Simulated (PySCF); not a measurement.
**Electrostatic potential from atomic charges**

Species: 5-methyl-isothiazole, `Cc1ccns1`. Coordinates (PBE0-D3(BJ)/def2-SVP, Å) and charges (e) from the PBE0/pcSseg-1 density (PySCF):

```tsv
atom	x	y	z	Mulliken	IAO	Hirshfeld	ESP-fitted
C1	-1.701	0.385	0.348	-0.1430	-0.4213	-0.1125	-0.5657
C2	-0.236	0.117	0.275	-0.4804	-0.1366	-0.0141	+0.2149
C3	0.509	-0.338	-0.788	-0.0868	-0.2321	-0.0897	-0.3643
C4	1.883	-0.440	-0.436	+0.1335	-0.0345	-0.0046	+0.1351
N5	2.207	-0.100	0.789	-0.4760	-0.4450	-0.2017	-0.3984
S6	0.838	0.370	1.597	+0.4207	+0.4657	+0.1487	+0.1304
H7	-2.153	-0.069	1.242	+0.1409	+0.1592	+0.0506	+0.1757
H8	-1.908	1.466	0.386	+0.1488	+0.1620	+0.0519	+0.1802
H9	-2.207	-0.026	-0.537	+0.1314	+0.1587	+0.0549	+0.1815
H10	0.093	-0.587	-1.765	+0.0896	+0.1606	+0.0564	+0.1894
H11	2.675	-0.779	-1.110	+0.1214	+0.1634	+0.0602	+0.1211
```

Points outside the species (Å): A (2.5, -4.9, -1.1); B (-5.3, 2.9, 4.1); C (-0.1, -2.9, -4.4); D (-0.6, -3.5, 7.5).

Find the potential V = 14.3996 V·Å × Σ q/r of each set of charges at these points.

In volts:

| point | nearest atom | distance (Å) | Mulliken | IAO | Hirshfeld | ESP-fitted |
| --- | --- | --- | --- | --- | --- | --- |
| A | H11 | 4.12 | -0.126 | -0.153 | -0.070 | -0.043 |
| B | H7 | 5.19 | +0.195 | +0.165 | +0.083 | +0.105 |
| C | H10 | 3.51 | +0.025 | +0.025 | +0.026 | +0.177 |
| D | S6 | 7.20 | +0.008 | +0.040 | +0.009 | -0.033 |

How far are the other sets from the ESP-fitted one at these points?

Root-mean-square difference: Hirshfeld 0.080 V, Mulliken 0.100 V, IAO 0.105 V. The ESP scheme is a least-squares fit of atom-centred charges to the potential on four shells outside the van der Waals surface, with the total charge fixed.

What energy would a point charge of -2 e have at C in the field of the ESP charges, leaving out polarisation?

-0.354 eV = -34.2 kJ/mol, an attraction.

Isolated species at its PBE0-D3(BJ)/def2-SVP geometry, gas phase.

Time and hardware: the PBE0/pcSseg-1 NMR shielding run behind this (11 atoms in its input) took 18 s of wall time on one thread (processor not recorded).
